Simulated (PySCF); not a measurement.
Molfile (atoms numbered from 1):
```
C3H9O2P
     RDKit          3D

 15 14  0  0  0  0  0  0  0  0999 V2000
    2.3507   -0.0375    0.2417 C   0  0  0  0  0  0  0  0  0  0  0  0
    1.5990   -0.5829   -0.8132 O   0  0  0  0  0  0  0  0  0  0  0  0
    0.2748   -0.8324   -0.4630 C   0  0  0  0  0  0  0  0  0  0  0  0
   -0.6221    0.6899    0.1136 P   0  0  2  0  0  5  0  0  0  0  0  0
   -2.3811    0.1979    0.1316 C   0  0  0  0  0  0  0  0  0  0  0  0
   -0.3388    1.9101   -0.6407 O   0  0  0  0  0  0  0  0  0  0  0  0
    3.3643    0.0886   -0.1332 H   0  0  0  0  0  0  0  0  0  0  0  0
    1.9486    0.9388    0.5417 H   0  0  0  0  0  0  0  0  0  0  0  0
    2.3604   -0.7086    1.1104 H   0  0  0  0  0  0  0  0  0  0  0  0
    0.1979   -1.6155    0.3088 H   0  0  0  0  0  0  0  0  0  0  0  0
   -0.2253   -1.1784   -1.3748 H   0  0  0  0  0  0  0  0  0  0  0  0
   -0.3283    0.7729    1.4789 H   0  0  0  0  0  0  0  0  0  0  0  0
   -2.7051    0.0586   -0.8991 H   0  0  0  0  0  0  0  0  0  0  0  0
   -2.5468   -0.7104    0.7024 H   0  0  0  0  0  0  0  0  0  0  0  0
   -2.9525    1.0169    0.5643 H   0  0  0  0  0  0  0  0  0  0  0  0
  1  2  1  0
  2  3  1  0
  3  4  1  0
  4  5  1  0
  4  6  2  0
  1  7  1  0
  1  8  1  0
  1  9  1  0
  3 10  1  0
  3 11  1  0
  4 12  1  1
  5 13  1  0
  5 14  1  0
  5 15  1  0
M  END
```

Geometry: GFN2-xTB; GIAO absolute shieldings from PySCF 2.14.0 with density-fitted response routines, gas phase, non-relativistic, averaged over equivalent atoms.

At PBE0/pcSseg-1 (154 basis functions, of the order of 50 core-seconds):
```json
{"atoms": "C3", "σ (ppm)": "111.6"}
{"atoms": "C1", "σ (ppm)": "126.6"}
{"atoms": "C5", "σ (ppm)": "171.9"}
{"atoms": "O6", "σ (ppm)": "251.8"}
{"atoms": "O2", "σ (ppm)": "325.8"}
{"atoms": "P4", "σ (ppm)": "338.1"}
{"atoms": "H12", "σ (ppm)": "23.98"}
{"atoms": "H11", "σ (ppm)": "27.58"}
{"atoms": "H7/H8/H9", "σ (ppm)": "27.97"}
{"atoms": "H10", "σ (ppm)": "28.53"}
{"atoms": "H13/H14/H15", "σ (ppm)": "30.55"}
```

Task: Estimate the result of repeating the calculation with PBE0/Sadlej pVTZ.

Result: 
```tsv
atoms	σ at PBE0/Sadlej pVTZ	change
C3	120.5	+8.9
C1	139.1	+12.5
C5	186.3	+14.4
O6	279.5	+27.7
O2	327.7	+1.9
P4	357.9	+19.8
H12	23.92	-0.06
H11	27.69	+0.11
H7/H8/H9	28.10	+0.13
H10	28.32	-0.21
H13/H14/H15	30.82	+0.27
```

The largest change is at O6 (P=O oxygen). Cost: 233 basis functions, 35 s wall time on 1 thread of an Arm Neoverse V2, shared host. The order of the carbon signals is the same at both levels.
